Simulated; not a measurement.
# H₂O₂ (triplet): wave-function methods side by side, cc-pVDZ

The task here is to estimate one member of a computed series from the others.

The runs use an electronic-structure code, Gaussian basis; cc-pVDZ, core rule «outside noble gas», up to 2 orbitals frozen.

The runs, in order: UHF; CCSD(T) on ROHF; CCSD(T) on UHF; BCCD(T) on ROHF; CISD; CCSDT(Q) on ROHF; CCSDT(Q) on UHF; CASSCF and MRCISD+Q, 14 electrons in 10 orbitals; CASSCF and NEVPT2, 14 electrons in 10 orbitals.

21 further runs of the same task are left out: 7 that didn't finish, 14 set aside as unsound or not needed.

### The geometry

The geometry is a PBE0/def2-TZVP stationary point (not a proven minimum).

4 atoms, charge 0, spin multiplicity 3.

Atoms are counted from 1 here; the program's logs count them from 0.

Bond lengths: O1–H3 0.969 Å, O2–H4 0.969 Å.

As a file:

| atom | x (Å) | y (Å) | z (Å) |
| --- | --- | --- | --- |
| O1 | 0.00000 | -0.11483 | 0.93472 |
| O2 | 0.00000 | 0.11483 | -0.93472 |
| H3 | 0.00000 | 0.85169 | 1.00822 |
| H4 | 0.00000 | -0.85169 | -1.00822 |

The first run:

in.yaml reads:

```yaml
crystal:
  periodic: [false, false, false]
  atoms:
    - {symbol: O, position_ang: [0.000000, -0.114833, 0.934723]}
    - {symbol: O, position_ang: [0.000000, 0.114833, -0.934723]}
    - {symbol: H, position_ang: [0.000000, 0.851694, 1.008223]}
    - {symbol: H, position_ang: [0.000000, -0.851694, -1.008223]}
basis:
  gaussian: {orbitals: cc-pVDZ}
magnetization: {spin_polarized: true, initial_magnetization: 2}
hamiltonian: {xc: hf}
output: {orbitals: {seedname: orbitals}}
```

On the command line:

```console
$ dft run in.yaml --threads 1 --pin off --events-out ev --progress --plain --max-ram 2393MiB
```

Steps of the session up to this table: UHF; CCSD(T) on ROHF; CCSD(T) on UHF; BCCD(T) on ROHF; CISD; CCSDT(Q) on ROHF; CCSDT(Q) on UHF; CASSCF and MRCISD+Q, 14 electrons in 10 orbitals; CASSCF and NEVPT2, 14 electrons in 10 orbitals.

One table of the session follows, with a row left open; its other results are not shown here.

```
          method  from RCCSDT(Q) (meV)
             UHF               +9998.9
            RMP2                +405.6
            UMP2               +1510.5
            CISD               +1346.0
           RCCSD                +631.8
           UCCSD                +539.0
        RCCSD(T)                +140.1
        UCCSD(T)                +290.3
         BCCD(T)                +142.8
          RCCSDT                     ?
          UCCSDT                 +75.2
       RCCSDT(Q)                     0
       UCCSDT(Q)                 -11.2
  CASSCF valence               +8338.3
  NEVPT2 valence               +1291.3
  MRCISD valence                +640.3
MRCISD+Q valence                +114.8
```

Q: Estimate the row for RCCSDT from the others.

**Answer.** from RCCSDT(Q) (meV): +91.9. In the column «from RCCSDT(Q) (meV)» it lies between UCCSDT (+75.2) and MRCISD+Q valence (+114.8).

Left out of the table: ROHF (another determinant or state than the rows shown).

Limits of these values: The report flags that the cluster equations may have other roots. The program flags RCCSD(T), UCCSD(T), BCCD(T), RCCSDT(Q) as in doubt, so the zero of the table is itself unsure. Warnings: coupled cluster took another determinant than the lowest. Restricted and unrestricted rows rest on different reference determinants; where their highest levels disagree by more than a few hundredths of an eV, they describe different states and don't form one ladder. Warnings in the runs' records: large orbital response.

Time and hardware: 9 timed runs behind this (inputs of 4 atoms) needed 0.75 to 54 s of wall time each (median 5.5 s), on one thread of Arm Neoverse V2. Among them: BCCD(T)/cc-pVDZ, 4.4 s; CCSD(T)/cc-pVDZ (2 runs), 5.5 to 6.5 s each; CCSDT(Q)/cc-pVDZ (2 runs), 30 to 54 s each. The times give a sense of scale, and aren't a controlled comparison. The hosts were shared with other jobs. The program was a development build.
